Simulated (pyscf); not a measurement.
C₂H₃N (SMILES [C]1CN1) [singlet] + H₂ (SMILES [H][H]) → C⁻≡N⁺–CH₃ (SMILES [C-]#[N+]C) + H₂ (SMILES [H][H]), a multi-bond step (singlet surface; C–C, H–N, H–H broken, C–H, H–H formed). PySCF, gas phase, ωB97X-D3(BJ)/def2-SVP geometries. Energies in kcal/mol from the separated reactants.

Small-basis levels: PySCF, no dispersion term, spherical d functions. AM1 to PM7: differences of heats of formation from MOPAC, which are fitted to 298 K values and so differ in kind from electronic energies by zero-point and thermal terms. GFN2-xTB: tblite. Cost: rough CPU time at the saddle relative to B3LYP/6-31G*, from one job on a shared machine.

| level | barrier | reaction energy | cost |
|---|---|---|---|
| HF/6-31G* | 62.4 | -61.1 | 0.07 |
| MP2/6-31G* | 47.5 | -58.6 | 0.09 |
| PBE/6-31G* | 32.8 | -49.7 | 1 |
| B3LYP/LANL2DZ | (withheld) | -64.3 | 0.9 |
| B3LYP/6-311+G** | 38.3 | -53.3 | 2 |
| PBE/def2-SVP | 31.0 | -47.2 | 2 |
| B3LYP/def2-SVP | 37.5 | -52.3 | 1 |
| GFN2-xTB | (withheld) | -37.3 | – |
| AM1 | 74.5 | -54.7 | – |
| PM3 | 64.1 | -54.4 | – |
| PM6 | 56.4 | -48.4 | – |
| PM7 | 57.4 | -55.4 | – |
| ωB97M-D3(BJ)/def2-TZVP | (withheld) | -52.3 | – |

Question: What belongs in the gaps?

Answer: 
- B3LYP/LANL2DZ, barrier: 33.5
- GFN2-xTB, barrier: 48.5
- ωB97M-D3(BJ)/def2-TZVP, barrier: 40.9

Against the last row the barrier runs from -10.0 (PBE/def2-SVP) to +33.5 kcal/mol (AM1). ωB97M-D3(BJ)/def2-TZVP has limits of its own. cyclic C₂H₃N (SMILES [C]1CN1) [singlet] lies 74.8 kcal/mol over its isomer H₃C–C≡N (electronic energy, ωB97M-D3(BJ)/def2-TZVP). C⁻≡N⁺–CH₃ lies 22.5 kcal/mol over its isomer H₃C–C≡N (electronic energy, ωB97M-D3(BJ)/def2-TZVP). One saddle was located; it need not be the lowest between these sides.
